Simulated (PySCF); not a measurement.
**C5H8 (Bicyclo[2.1.0]pentane) at 5 levels**

Wanted: a comparison of 5 runs (HF/def2-SVP, HF/aug-cc-pVDZ, B3LYP/6-31G*, SVWN5/6-311+G**) of C5H8 (Bicyclo[2.1.0]pentane). 

Program for the calculation: PySCF 2.14.0.

### 1 The structure to begin with

C5H8 has 13 atoms, charge 0, and is taken as a singlet. As SMILES, `C1CC2CC12`. The shape is that of a PBE0-D4/def2-TZVP optimisation.

Bond lengths: C1–C2 1.553 Å, C2–C3 1.523 Å, C3–C4 1.492 Å, C1–C5 1.523 Å, C3–C5 1.522 Å, C4–C5 1.492 Å, C1–H6 1.094 Å, C1–H7 1.090 Å, C2–H8 1.090 Å, C2–H9 1.094 Å, C3–H10 1.083 Å, C4–H11 1.084 Å, C4–H12 1.087 Å, C5–H13 1.083 Å. Some angles: C1–C2–C3 89.4°, C2–C1–C5 89.4°, C2–C3–C4 109.9°, C2–C3–C5 90.6°, C4–C3–C5 59.3°, C3–C4–C5 61.3°, C1–C5–C3 90.6°, C1–C5–C4 109.9°, C3–C5–C4 59.3°, C1–C2–H8 111.9°.

### 2 Energy and forces at HF/def2-SVP (run 1)

Input file input.py:

```python
import pyscf.grad
from pyscf import gto, scf

system = gto.Mole()
system.atom = '''
C     -1.503712     1.325473    -1.223730
C     -1.725906    -1.510968    -0.503744
C      0.357328    -1.148500     1.447474
C      2.683109    -0.160665     0.195058
C      0.575063     1.631193     0.741925
H     -0.969581     1.763908    -3.171546
H     -3.217485     2.371304    -0.760067
H     -3.555860    -1.948251     0.336390
H     -1.334430    -2.893435    -1.989371
H      0.423185    -2.011613     3.301352
H      4.325111     0.018066     1.405881
H      3.107862    -0.686481    -1.745464
H      0.835316     3.249989     1.965825
'''
system.unit = 'bohr'
system.spin = 0
system.max_memory = 1860
system.verbose = 4
system.basis = 'def2-svp'
system.build()

myscf = scf.RHF(system)
myscf.conv_tol = 1e-10
myscf.kernel()
if not myscf.converged:
    myscf = myscf.newton().run(myscf.mo_coeff, myscf.mo_occ)

etot = myscf.e_tot
print('Final energy', etot)
grad = myscf.Gradients().kernel()
myscf.analyze()
```

Command:

```console
$ OMP_NUM_THREADS=1 python input.py
```

The log of the run:

```text
PySCF version 2.14.0

[... 98 lines left out ...]
MO #10  energy= -0.719459739889403 occ= 2
[... 19 lines left out ...]
MO #30  energy= 0.373490920121151  occ= 0
[... 19 lines left out ...]
MO #50  energy= 0.931542795262327  occ= 0
[... 19 lines left out ...]
MO #70  energy= 1.93305789145379   occ= 0
[... 19 lines left out ...]
MO #90  energy= 2.50652888832223   occ= 0
[... 19 lines left out ...]
MO #110 energy= 3.63527018682042   occ= 0
[... 126 lines left out ...]
Dipole moment(X, Y, Z, Debye): -0.11334,  0.06468,  0.21982
```

Wall time 27 s (1 thread of Intel Xeon at 2.50GHz (Skylake/Cascade Lake), shared host); peak memory 0.26 GiB.

### 3 Energy and gradient at HF/aug-cc-pVDZ (run 2)

Input file run.py:

```python
import pyscf.grad
from pyscf import gto

mol = gto.M(
    atom='''
C     -1.503712     1.325473    -1.223730
C     -1.725906    -1.510968    -0.503744
C      0.357328    -1.148500     1.447474
C      2.683109    -0.160665     0.195058
C      0.575063     1.631193     0.741925
H     -0.969581     1.763908    -3.171546
H     -3.217485     2.371304    -0.760067
H     -3.555860    -1.948251     0.336390
H     -1.334430    -2.893435    -1.989371
H      0.423185    -2.011613     3.301352
H      4.325111     0.018066     1.405881
H      3.107862    -0.686481    -1.745464
H      0.835316     3.249989     1.965825
''',
    basis='aug-cc-pvdz',
    verbose=3,
    max_memory=1860,
    spin=0,
    unit='bohr',
)

mf = mol.RHF()
mf.conv_tol = 1e-10
mf.kernel()
if not mf.converged:
    mf = mf.newton().run(mf.mo_coeff, mf.mo_occ)

e_final = mf.e_tot
print('E(%s) = %.9f' % ('HF', e_final))
grad = mf.Gradients().kernel()
mf.analyze()
```

Command:

```console
$ OMP_NUM_THREADS=1 python run.py
```

The log of the run:

```text
converged SCF energy = -193.946747302311
[... 36 lines left out ...]
MO #27  energy= 0.0740963806172682 occ= 0
[... 31 lines left out ...]
MO #59  energy= 0.432538299947996  occ= 0
[... 31 lines left out ...]
MO #91  energy= 0.760931727022294  occ= 0
[... 31 lines left out ...]
MO #123 energy= 1.45509557872999   occ= 0
[... 31 lines left out ...]
MO #155 energy= 2.28316487704217   occ= 0
[... 31 lines left out ...]
MO #187 energy= 4.59890908815277   occ= 0
[... 14 lines left out ...]
Dipole moment(X, Y, Z, Debye): -0.10973,  0.06544,  0.22391
```

Run time: 2.5 min. Hardware: 1 thread of Intel Xeon at 2.50GHz (Skylake/Cascade Lake), shared host; peak memory 1.3 GiB.

### 4 Energy and forces at B3LYP/6-31G(d) (spherical functions) (run 3)

Input file run.py:

```python
import pyscf.grad
from pyscf import gto, dft

mol = gto.Mole()
mol.atom = '''
C     -0.795730     0.701410    -0.647570
C     -0.913310    -0.799570    -0.266570
C      0.189090    -0.607760     0.765970
C      1.419840    -0.085020     0.103220
C      0.304310     0.863190     0.392610
H     -0.513080     0.933420    -1.678310
H     -1.702620     1.254840    -0.402210
H     -1.881680    -1.030970     0.178010
H     -0.706150    -1.531140    -1.052730
H      0.223940    -1.064500     1.747000
H      2.288750     0.009560     0.743960
H      1.644610    -0.363270    -0.923660
H      0.442030     1.719820     1.040270
'''
mol.charge = 0
mol.basis = '6-31g*'
mol.max_memory = 1860
mol.verbose = 4
mol.build()

ks = dft.RKS(mol)
ks.xc = 'b3lyp'
ks.grids.level = 5
ks.conv_tol = 1e-10
ks.kernel()
if not ks.converged:
    ks = ks.newton().run(ks.mo_coeff, ks.mo_occ)

e_tot = ks.e_tot
print('E = %.10f Eh' % e_tot)
grad = ks.Gradients().kernel()
ks.analyze()
```

Command:

```console
$ OMP_NUM_THREADS=1 python run.py
```

The log of the run:

```text
PySCF version 2.14.0

[... 109 lines left out ...]
MO #6   energy= -0.892229540378946 occ= 2
[... 15 lines left out ...]
MO #22  energy= 0.126442287516366  occ= 0
[... 15 lines left out ...]
MO #38  energy= 0.575734720990654  occ= 0
[... 15 lines left out ...]
MO #54  energy= 0.954484642414421  occ= 0
[... 15 lines left out ...]
MO #70  energy= 2.01243158718321   occ= 0
[... 15 lines left out ...]
MO #86  energy= 2.87113337234353   occ= 0
[... 102 lines left out ...]
Dipole moment(X, Y, Z, Debye): -0.11439,  0.07049,  0.24237
```

Wall time 73 s (1 thread of Intel Xeon at 2.50GHz (Skylake/Cascade Lake), shared host); peak memory 0.88 GiB.

Run 4 isn't shown in full; the table further down has it.

### 5 Energy and gradient at SVWN5/6-311+G(d,p) (run 5)

Input file run.py:

```python
import pyscf.grad
from pyscf import gto, dft

molecule = gto.M(
    atom='''
C     -1.503712     1.325473    -1.223730
C     -1.725906    -1.510968    -0.503744
C      0.357328    -1.148500     1.447474
C      2.683109    -0.160665     0.195058
C      0.575063     1.631193     0.741925
H     -0.969581     1.763908    -3.171546
H     -3.217485     2.371304    -0.760067
H     -3.555860    -1.948251     0.336390
H     -1.334430    -2.893435    -1.989371
H      0.423185    -2.011613     3.301352
H      4.325111     0.018066     1.405881
H      3.107862    -0.686481    -1.745464
H      0.835316     3.249989     1.965825
''',
    max_memory=1860,
    verbose=3,
    spin=0,
    unit='bohr',
    basis='6-311+g**',
)

ks = dft.RKS(molecule)
ks.xc = 'svwn'
ks.grids.level = 5
ks.conv_tol = 1e-10
ks.kernel()
if not ks.converged:
    ks = ks.newton().run(ks.mo_coeff, ks.mo_occ)

energy = ks.e_tot
print('E = %.10f Eh' % energy)
grad = ks.Gradients().kernel()
dip = ks.dip_moment()
pop, q = ks.mulliken_pop()
```

Command:

```console
$ OMP_NUM_THREADS=1 python run.py
```

The log of the run:

```text
converged SCF energy = -193.500311006127
[... 9 lines left out ...]
Dipole moment(X, Y, Z, Debye): -0.14439,  0.07186,  0.23850
[... 172 lines left out ...]
charge of   12H =      0.17149
```

Wall time 2 min (1 thread of Intel Xeon at 2.50GHz (Skylake/Cascade Lake), shared host); peak memory 1.2 GiB.

### 6 Overview of the runs

```tsv
run	level	integration grid	Cartesian functions	energy (Eh)	dipole moment (D)	HOMO energy (eV)	LUMO energy (eV)	wall time
1	HF/def2-SVP	–	no	-193.787979	0.26	-10.27	5.06	27 s
2	HF/aug-cc-pVDZ	–	no	-193.946747	0.26	-10.13	1.00	2.5 min
3	B3LYP/6-31G* (spherical functions)	5	no	-195.276371	0.28	-6.85	2.69	73 s
4	B3LYP/6-31G* (Cartesian functions)	5	yes	-195.279689	0.28	-6.85	2.69	81 s
5	SVWN5/6-311+G**	5	no	-193.500311	0.29	-6.25	-0.09	2 min
```

### 7 What came out

| quantity | value |
| --- | --- |
| run 5: total energy | -193.50031 Eh |
| run 5: dipole moment | 0.29 D |
| run 5: HOMO energy | -6.25 eV |
| run 5: LUMO energy | -0.09 eV |
| run 5: HOMO–LUMO gap | 6.16 eV |
| run 5: largest force on an atom | 0.509 eV/Å |

In words: The dipole moment (its size) runs from 0.26 D (HF/def2-SVP) to 0.29 D (SVWN5/6-311+G**). The two ends differ in method and basis. The HOMO–LUMO gap runs from 6.16 eV (SVWN5/6-311+G**) to 15.32 eV (HF/def2-SVP). Totals of different functionals can't be ranked against each other. All runs together took 7.5 min, the longest 2.5 min.
